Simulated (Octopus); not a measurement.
# BF2 (SMILES F[B]F), step by step, part 3 of 3

Octopus 16.4. Earlier steps stand in the parts before.

## Step 4: Energy and forces at UPBE (scalar, in the pseudopotentials, sg15 potentials, box margin 5 angstrom, extra states 0, grid spacing 0.132 angstrom, mix field default) (run 7)

geometry.xyz

```xyz
3

F      0.516700    -1.022667     0.164433
B      0.282600     0.262133     0.185733
F     -0.799300     0.760533    -0.350167
```

Launch:

```bash
$ OMP_NUM_THREADS=1 octopus > gs.log
```

Log:

```text
Version                : 16.4
************************** Calculation Mode **************************
Input: [CalculationMode = gs]
Input: [SpinComponents = polarized]
******************************* Space ********************************
Octopus will run in 3 dimension(s).
Octopus will treat the system as periodic in 0 dimension(s).
Input: [AllElectronType = no]
Input: [PseudopotentialSet = sg15]
Reading Coordinates from geometry.xyz
****************************** Species *******************************
  Species 'F'
    type             : pseudopotential
    file format      : UPF2
    valence charge   : 7.0
    atomic number    :   9
    form on file     : kleinman-bylander
    lmax             : 1
    llocal           : -1
    projectors per l : 2
    total projectors : 4
    application form : kleinman-bylander
    orbitals         :  0
    bound orbitals   :  0
  Species 'B'
    type             : pseudopotential
    file format      : UPF2
    valence charge   : 3.0
    atomic number    :   5
    form on file     : kleinman-bylander
    lmax             : 1
    llocal           : -1
    projectors per l : 2
    total projectors : 4
    application form : kleinman-bylander
    orbitals         :  0
    bound orbitals   :  0
***************************** Symmetries *****************************
Symmetry elements : (C2) 2*(sigma)
Symmetry group    : C2v
Input: [CurvMethod = curv_affine]
Input: [DerivativesStencil = stencil_star]
Input: [SmearingFunction = semiconducting]
Input: [SymmetrizeDensity = no]
******************************* States *******************************
Total electronic charge  =       17.000
Number of states         =        9
States block-size        =        4
************************** Parallelization ***************************
Info: Octopus will run in *serial*
******************************** Grid ********************************
Simulation Box:
  Type = minimum
  Radius  [A] =   5.000
Main mesh:
  Spacing [A] = ( 0.132, 0.132, 0.132)    volume/point [A^3] =      0.00230
  # inner mesh =     313286
  # total mesh =     397149
  Grid Cutoff [eV] =  2158.115969    Grid Cutoff [Ry] =   158.618612
Input: [StatesPack = yes]
Input: [StatesOrthogonalization = cholesky_serial]
Info: the XCFunctional has been selected to match the pseudopotentials
      used in the calculation.
**************************** Theory Level ****************************
Input: [TheoryLevel = kohn_sham]
Exchange-correlation:
  Exchange
    Perdew, Burke & Ernzerhof (GGA)
  Correlation
    Perdew, Burke & Ernzerhof (GGA)
****************************** Hartree *******************************
Input: [DressedOrbitals = no]
The chosen Poisson solver is 'interpolating scaling functions'
Input: [FilterPotentials = filter_TS]
Info: Pseudopotential for F
  Radii for localized parts:
    local part     =  1.2 A
    non-local part =  1.0 A
    orbitals       =  0.0 A
Info: Pseudopotential for B
  Radii for localized parts:
    local part     =  1.1 A
    non-local part =  1.1 A
    orbitals       =  0.0 A
Input: [RelativisticCorrection = non_relativistic]
Input: [DFTULevel = dft_u_none]
Input: [MagneticConstrain = 0]
****************** Approximate memory requirements *******************
Mesh
  global  :       3.0 MiB
  local   :      12.1 MiB
  total   :      15.2 MiB
States
  real    :      54.5 MiB (par_kpoints + par_states + par_domains)
  complex :     109.1 MiB (par_kpoints + par_states + par_domains)
Info: Generating external potential
      done.
Input: [InteractionTiming = timing_exact]
Info: Octopus initialization completed.
Info: Starting calculation mode.
Info: Allocating ground state wave-functions
      Block       1 contains       4 states:       1 -       4
      Block       2 contains       4 states:       5 -       8
      Block       3 contains       1 states:       9 -       9
Info: Ground-state allocation done.
**************************** Eigensolver *****************************
Input: [Eigensolver = cg]
Input: [Preconditioner = pre_filter]
Input: [PreconditionerFilterFactor = 0.5000]
Input: [SubspaceDiagonalization = standard]
Input: [MixField = potential] (what to mix during SCF cycles)
Input: [MixingScheme = broyden]
Info: Mixing uses    4 steps and restarts after   20 steps.
Input: [LCAOStart = lcao_states]
Input: [LCAOScaleFactor = 1.000]
Input: [LCAOMaximumOrbitalRadius = 10.58 A]
** Warning:
**   The are no atomic orbitals available, cannot do LCAO.
Input: [GuessMagnetDensity = ferromagnetic]
Info: Unnormalized total charge =     16.982604
Info: Renormalized total charge =     17.000000
Total Magnetic Moment:
 mz =   0.000000
Local Magnetic Moments (sphere radius [A] =   0.653):
 Ion                    mz
   1         F       0.000000
   2         B       0.000000
   3         F       0.000000
Info: Setting up Hamiltonian.
Orthogonalizing wavefunctions.
Info: Ground-state restart information will be written to 'restart/gs'.
Info: SCF using real wavefunctions.
Info: Starting SCF iteration.
*********************** SCF CYCLE ITER #    1 ************************
 etot  =  2.32392405E+03 abs_ev   =  2.62E+04 rel_ev   =  1.32E+01
 ediff =        8.54E+01 abs_dens =  3.13E+01 rel_dens =  1.84E+00
Converged eigenvectors: 0
#  State  Spin  Eigenvalue [eV]  Occupation    Error
      1    dn        9.464639    1.000000   ( 3.5E+00)
      1    up        9.546859    1.000000   ( 3.5E+00)
      2    dn      122.444367    1.000000   ( 6.2E+00)
      2    up      124.105569    1.000000   ( 6.3E+00)
      3    dn      125.451947    1.000000   ( 6.6E+00)
      3    up      129.345157    1.000000   ( 6.7E+00)
      4    dn      129.353336    1.000000   ( 6.8E+00)
      5    dn      130.659326    1.000000   ( 6.7E+00)
      4    up      130.937662    1.000000   ( 6.7E+00)
      6    dn      132.988820    1.000000   ( 6.7E+00)
      5    up      133.068871    1.000000   ( 6.7E+00)
      7    dn      133.613465    1.000000   ( 6.7E+00)
      6    up      134.315865    1.000000   ( 6.8E+00)
      7    up      134.919107    1.000000   ( 6.7E+00)
      8    dn      135.811585    1.000000   ( 6.7E+00)
      8    up      137.048096    1.000000   ( 6.7E+00)
      9    up      137.762425    1.000000   ( 6.7E+00)
      9    dn      138.060322    0.000000   ( 6.7E+00)
                                                                     ^
Total Magnetic Moment:
 mz =   1.000000
Local Magnetic Moments (sphere radius [A] =   0.653):
 Ion                    mz
   1         F      -0.003727
   2         B       0.002537
   3         F       0.006196
*********************** SCF CYCLE ITER #    2 ************************
 etot  = -2.32771465E+03 abs_ev   =  3.03E+03 rel_ev   =  2.91E+00
 ediff =        1.71E+02 abs_dens =  3.18E+01 rel_dens =  1.87E+00
Converged eigenvectors: 0
#  State  Spin  Eigenvalue [eV]  Occupation    Error
      1    dn      -83.101840    1.000000   ( 5.3E-01)
      1    up      -82.950974    1.000000   ( 6.5E-01)
      2    up      -80.927326    1.000000   ( 1.1E+00)
      2    dn      -80.594002    1.000000   ( 1.2E+00)
      3    up      -61.802957    1.000000   ( 1.1E+00)
      3    dn      -61.370391    1.000000   ( 1.1E+00)
      4    dn      -60.603464    1.000000   ( 1.1E+00)
      4    up      -59.985783    1.000000   ( 1.2E+00)
      5    dn      -59.377072    1.000000   ( 1.2E+00)
      5    up      -58.813893    1.000000   ( 1.1E+00)
      6    up      -57.698242    1.000000   ( 1.2E+00)
      6    dn      -57.543701    1.000000   ( 1.2E+00)
      7    up      -56.283465    1.000000   ( 1.1E+00)
      7    dn      -55.869056    1.000000   ( 1.2E+00)
      8    up      -48.505063    1.000000   ( 1.4E+00)
      8    dn      -44.140760    1.000000   ( 1.4E+00)
      9    dn      -30.858564    1.000000   ( 1.3E+00)
      9    up      -30.488768    0.000000   ( 1.2E+00)
                                                                     ^
Total Magnetic Moment:
 mz =  -1.000000
Local Magnetic Moments (sphere radius [A] =   0.653):
 Ion                    mz
   1         F      -0.172311
   2         B      -0.426935
   3         F       0.342364
[eigenvalue tables of the cycles between left out]
*********************** SCF CYCLE ITER #    3 ************************
 etot  = -2.22675833E+03 abs_ev   =  1.73E+02 rel_ev   =  1.99E-01
 ediff =        3.71E+00 abs_dens =  2.65E+00 rel_dens =  1.56E-01
*********************** SCF CYCLE ITER #    4 ************************
 etot  = -2.06626204E+03 abs_ev   =  1.11E+02 rel_ev   =  1.47E-01
 ediff =        5.90E+00 abs_dens =  9.98E-01 rel_dens =  5.87E-02
*********************** SCF CYCLE ITER #    5 ************************
 etot  = -1.89023674E+03 abs_ev   =  1.20E+02 rel_ev   =  1.89E-01
 ediff =        6.47E+00 abs_dens =  1.07E+00 rel_dens =  6.31E-02
*********************** SCF CYCLE ITER #    6 ************************
 etot  = -1.72996026E+03 abs_ev   =  1.09E+02 rel_ev   =  2.06E-01
 ediff =        5.89E+00 abs_dens =  1.06E+00 rel_dens =  6.26E-02
*********************** SCF CYCLE ITER #    7 ************************
 etot  = -1.31807980E+03 abs_ev   =  2.79E+02 rel_ev   =  1.12E+00
 ediff =        1.51E+01 abs_dens =  2.50E+00 rel_dens =  1.47E-01
*********************** SCF CYCLE ITER #    8 ************************
 etot  = -1.37078623E+03 abs_ev   =  3.21E+01 rel_ev   =  1.14E-01
 ediff =        1.94E+00 abs_dens =  7.82E-01 rel_dens =  4.60E-02
*********************** SCF CYCLE ITER #    9 ************************
 etot  = -1.38010185E+03 abs_ev   =  3.52E+00 rel_ev   =  1.24E-02
 ediff =        3.42E-01 abs_dens =  1.81E-01 rel_dens =  1.06E-02
*********************** SCF CYCLE ITER #   10 ************************
 etot  = -1.37719568E+03 abs_ev   =  1.41E+00 rel_ev   =  4.97E-03
 ediff =        1.07E-01 abs_dens =  8.21E-02 rel_dens =  4.83E-03
*********************** SCF CYCLE ITER #   11 ************************
 etot  = -1.38065358E+03 abs_ev   =  9.01E-01 rel_ev   =  3.17E-03
 ediff =        1.27E-01 abs_dens =  6.39E-02 rel_dens =  3.76E-03
*********************** SCF CYCLE ITER #   12 ************************
 etot  = -1.38119235E+03 abs_ev   =  7.04E-01 rel_ev   =  2.48E-03
 ediff =        1.98E-02 abs_dens =  3.19E-02 rel_dens =  1.88E-03
*********************** SCF CYCLE ITER #   13 ************************
 etot  = -1.37921416E+03 abs_ev   =  1.09E+00 rel_ev   =  3.86E-03
 ediff =        7.27E-02 abs_dens =  2.10E-02 rel_dens =  1.23E-03
*********************** SCF CYCLE ITER #   14 ************************
 etot  = -1.37763906E+03 abs_ev   =  9.61E-01 rel_ev   =  3.42E-03
 ediff =        5.79E-02 abs_dens =  1.20E-02 rel_dens =  7.08E-04
*********************** SCF CYCLE ITER #   15 ************************
 etot  = -1.37755186E+03 abs_ev   =  9.04E-02 rel_ev   =  3.21E-04
 ediff =        3.20E-03 abs_dens =  2.72E-03 rel_dens =  1.60E-04
*********************** SCF CYCLE ITER #   16 ************************
 etot  = -1.37761128E+03 abs_ev   =  1.32E-02 rel_ev   =  4.69E-05
 ediff =        2.18E-03 abs_dens =  1.32E-03 rel_dens =  7.78E-05
*********************** SCF CYCLE ITER #   17 ************************
 etot  = -1.37762388E+03 abs_ev   =  8.63E-03 rel_ev   =  3.07E-05
 ediff =        4.63E-04 abs_dens =  1.02E-03 rel_dens =  5.99E-05
*********************** SCF CYCLE ITER #   18 ************************
 etot  = -1.37760377E+03 abs_ev   =  8.33E-03 rel_ev   =  2.96E-05
 ediff =        7.39E-04 abs_dens =  6.69E-04 rel_dens =  3.94E-05
*********************** SCF CYCLE ITER #   19 ************************
 etot  = -1.37759995E+03 abs_ev   =  2.20E-04 rel_ev   =  7.81E-07
 ediff =        1.40E-04 abs_dens =  3.00E-04 rel_dens =  1.76E-05
*********************** SCF CYCLE ITER #   20 ************************
 etot  = -1.37760072E+03 abs_ev   =  1.30E-03 rel_ev   =  4.61E-06
 ediff =        2.83E-05 abs_dens =  1.41E-04 rel_dens =  8.29E-06
*********************** SCF CYCLE ITER #   21 ************************
 etot  = -1.37760209E+03 abs_ev   =  1.17E-03 rel_ev   =  4.15E-06
 ediff =        5.04E-05 abs_dens =  6.86E-05 rel_dens =  4.04E-06
*********************** SCF CYCLE ITER #   22 ************************
 etot  = -1.37760225E+03 abs_ev   =  1.73E-04 rel_ev   =  6.14E-07
 ediff =        5.94E-06 abs_dens =  1.50E-05 rel_dens =  8.80E-07
Converged eigenvectors: 0
#  State  Spin  Eigenvalue [eV]  Occupation    Error
      1    dn      -31.778216    1.000000   ( 3.6E-06)
      1    up      -31.665216    1.000000   ( 1.1E-05)
      2    dn      -31.111006    1.000000   ( 2.2E-06)
      2    up      -30.995342    1.000000   ( 1.2E-06)
      3    dn      -14.814860    1.000000   ( 5.9E-06)
      3    up      -14.668455    1.000000   ( 3.4E-06)
      4    dn      -13.797906    1.000000   ( 9.1E-06)
      4    up      -13.616756    1.000000   ( 4.8E-06)
      5    dn      -12.556097    1.000000   ( 7.4E-06)
      6    dn      -12.426072    1.000000   ( 1.1E-05)
      5    up      -12.425934    1.000000   ( 2.8E-06)
      6    up      -11.990231    1.000000   ( 4.7E-06)
      7    dn      -11.131349    1.000000   ( 8.8E-06)
      7    up      -11.119105    1.000000   ( 6.3E-06)
      8    dn      -10.695435    1.000000   ( 3.2E-06)
      8    up      -10.597858    1.000000   ( 9.8E-07)
      9    dn       -5.924411    1.000000   ( 1.1E-06)
      9    up       -3.025797    0.000000   ( 3.9E-06)
                                                              ^
Total Magnetic Moment:
 mz =  -1.000000
Local Magnetic Moments (sphere radius [A] =   0.653):
 Ion                    mz
   1         F      -0.041614
   2         B      -0.186400
   3         F      -0.041498
*********************** SCF CYCLE ITER #   23 ************************
 etot  = -1.37760204E+03 abs_ev   =  2.38E-04 rel_ev   =  8.47E-07
 ediff =        7.60E-06 abs_dens =  1.19E-05 rel_dens =  7.00E-07
Converged eigenvectors: 0
#  State  Spin  Eigenvalue [eV]  Occupation    Error
      1    dn      -31.778203    1.000000   ( 2.3E-06)
      1    up      -31.665204    1.000000   ( 6.5E-06)
      2    dn      -31.110992    1.000000   ( 1.8E-06)
      2    up      -30.995331    1.000000   ( 1.0E-06)
      3    dn      -14.814843    1.000000   ( 3.8E-06)
      3    up      -14.668441    1.000000   ( 2.3E-06)
      4    dn      -13.797890    1.000000   ( 2.6E-06)
      4    up      -13.616742    1.000000   ( 3.1E-06)
      5    dn      -12.556082    1.000000   ( 4.8E-06)
      6    dn      -12.426056    1.000000   ( 6.3E-06)
      5    up      -12.425921    1.000000   ( 1.8E-06)
      6    up      -11.990218    1.000000   ( 3.1E-06)
      7    dn      -11.131333    1.000000   ( 2.6E-06)
      7    up      -11.119091    1.000000   ( 3.6E-06)
      8    dn      -10.695419    1.000000   ( 2.6E-06)
      8    up      -10.597845    1.000000   ( 9.3E-07)
      9    dn       -5.924400    1.000000   ( 1.2E-06)
      9    up       -3.025787    0.000000   ( 1.7E-06)
                                                              ^
Total Magnetic Moment:
 mz =  -1.000000
Local Magnetic Moments (sphere radius [A] =   0.653):
 Ion                    mz
   1         F      -0.041614
   2         B      -0.186400
   3         F      -0.041498
Info: SCF converged in   23 iterations
** Warning:
**   Some of the states are not fully converged!
Info: Number of matrix-vector products:       6603
Octopus emitted 2 warnings.
```

It took 2 min on 1 thread of Arm Neoverse V1, shared host; peak memory 0.33 GiB.

## Step 5: Overview of the runs

| run | level | grid spacing | box margin | energy (Eh) | dipole moment (D) | HOMO energy (eV) | wall time |
| --- | --- | --- | --- | --- | --- | --- | --- |
| 4 | UPBE (scalar, in the pseudopotentials, sg15 potentials, box margin 4.99998 angstrom, extra states 0, grid spacing 0.195002 angstrom, mix field default) | 0.195002 | 4.99998 | -50.732945 | 0.23 | -5.95 | 31 s |
| 5 | UPBE (scalar, in the pseudopotentials, sg15 potentials, box margin 5 angstrom, extra states 0, grid spacing 0.172 angstrom, mix field default) | 0.172 | 5 | -50.649427 | 0.22 | -5.93 | 44 s |
| 6 | UPBE (scalar, in the pseudopotentials, sg15 potentials, box margin 5 angstrom, extra states 0, grid spacing 0.15 angstrom, mix field default) | 0.15 | 5 | -50.632630 | 0.22 | -5.92 | 75 s |
| 7 | UPBE (scalar, in the pseudopotentials, sg15 potentials, box margin 5 angstrom, extra states 0, grid spacing 0.132 angstrom, mix field default) | 0.132 | 5 | -50.625922 | 0.22 | -5.92 | 2 min |

Convergence of the total energy of doublet BF2 with the grid spacing, against the last point:

| grid spacing | from the last (mEh) | wall time |
| --- | --- | --- |
| 0.195002 Å | -107.023 | 31 s |
| 0.172 Å | -23.505 | 44 s |
| 0.15 Å | -6.708 | 75 s |
| 0.132 Å | +0.000 | 2 min |

Convergence of the dipole moment of doublet BF2 with the grid spacing, against the last point:

| grid spacing | from the last (D) | wall time |
| --- | --- | --- |
| 0.195002 Å | +0.0167 | 31 s |
| 0.172 Å | +0.0030 | 44 s |
| 0.15 Å | +0.0009 | 75 s |
| 0.132 Å | +0.0000 | 2 min |

## Step 6: Summary of results

The summary covers parts 1 to 3.

| quantity | value |
| --- | --- |
| run 7, UPBE: total energy | -50.62592 Eh |
| run 7, UPBE: dipole moment | 0.22 D |
| run 7, UPBE: HOMO energy (highest over α and β) | -5.92 eV |
| run 7, UPBE: largest force on an atom | 0.549 eV/Å |

**Reading.** For the total energy of doublet BF2 to stay within 10 mEh of the last point, 0.15 Å is the first point of the series from which all later ones do (75 s against 2 min). For the dipole moment of doublet BF2 to stay within 0.01 D of the last point, 0.172 Å is the first point of the series from which all later ones do (44 s against 2 min). Over the runs the total energy spans 2.912 eV. All runs together took 4.5 min, the longest 2 min.
